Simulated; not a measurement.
Zinc-blende HgS (metastable phase)

These are PBE0 (PAW) values and carry that method's errors.

Settings: plane-wave cutoff 500 eV, 8×8×8 k mesh, Fermi–Dirac smearing 0.05 eV, scalar-relativistic PAW data made under PBE.

Cell: relaxed with r²SCAN: a = b = c = 5.9284 Å, α = β = γ = 90.00°.

```json
{
 "band_gap": "0.91 eV (on the SCF k mesh)"
}
```

Note: exact exchange on metals is sensitive to the k mesh and can open a false gap; cell and atoms aren't relaxed at this level (pressure -0.3 GPa).

Spin–orbit coupling is not included.

Static lattice: no zero-point or thermal effects.

Cost on a shared machine: about 4 core-minutes (a rough figure).

The program is an electronic-structure code.
